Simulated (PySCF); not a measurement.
C₂H₆, triplet, at the geometry of the source list (a higher spin typed on purpose: for a closed-shell molecule this is an excited state) (in this run its highest filled SCF level lies above zero, so its values depend strongly on the basis, on diffuse functions most of all). Base run: PBE0/3-21G (PySCF).

Geometry (Å):
```xyz
8

C     -0.7527     0.1048    -0.0134
C      0.7527    -0.1048     0.0134
H     -1.2199    -0.5590    -0.7375
H     -0.9928     1.1300    -0.2865
H     -1.1860    -0.0978     0.9636
H      0.9928    -1.1300     0.2865
H      1.2199     0.5590     0.7375
H      1.1860     0.0978    -0.9636
```
Charge 0, spin multiplicity 3.
Orbitals are unrestricted.
All else is at PySCF's defaults.

The base run was repeated with changes; each row names its change, and settings that it needs were set with it.

```json
[
 {"change": "base", "basis functions": "30", "E (Eh)": "-78.87400", "HOMO (eV)": "1.09"},
 {"change": "basis = jorge-DZP-DKH; relativity = spin-free X2C", "basis functions": "60", "E (Eh)": "-79.39202", "HOMO (eV)": "-0.71"},
 {"change": "basis = x2c-SVPall; relativity = none", "basis functions": "58", "E (Eh)": "-79.29847", "HOMO (eV)": "-0.59"},
 {"change": "basis = jorge-DZP-DKH; relativity = spin-free X2C; nucleus = Gaussian (with nucmod='G')", "basis functions": "60", "E (Eh)": "-79.39201", "HOMO (eV)": "-0.71"},
 {"change": "basis = cc-pVDZ-DK; relativity = spin-free X2C", "basis functions": "58", "E (Eh)": "-79.38793", "HOMO (eV)": "-0.54"},
 {"change": "basis = x2c-SVPall; relativity = spin-free X2C", "basis functions": "58", "E (Eh)": "-79.32766", "HOMO (eV)": "-0.59"},
 {"change": "basis = jorge-DZP-DKH; relativity = none", "basis functions": "60", "E (Eh)": "-79.36136", "HOMO (eV)": "-0.71"},
 {"change": "basis = x2c-SVPall; relativity = spin-free X2C; nucleus = Gaussian (with nucmod='G')", "basis functions": "58", "E (Eh)": "-79.32766", "HOMO (eV)": "-0.59"},
 {"change": "basis = cc-pVDZ-DK; relativity = spin-free X2C; nucleus = Gaussian (with nucmod='G')", "basis functions": "58", "E (Eh)": "-79.38793", "HOMO (eV)": "-0.54"},
 {"change": "basis = cc-pVDZ-DK; relativity = none", "basis functions": "58", "E (Eh)": "-79.35674", "HOMO (eV)": "-0.53"}
]
```

Absolute energies of different levels of theory aren't comparable as measures of quality.

Open shells are given as the SCF converged; they aren't shown to be the lowest states, and a large step between rows can be another state.

Basis sets contracted for a relativistic Hamiltonian are a mismatch without it, so the rows without relativity aren't non-relativistic limits. No row has spin-orbit coupling; sets with core potentials leave out the core electrons.
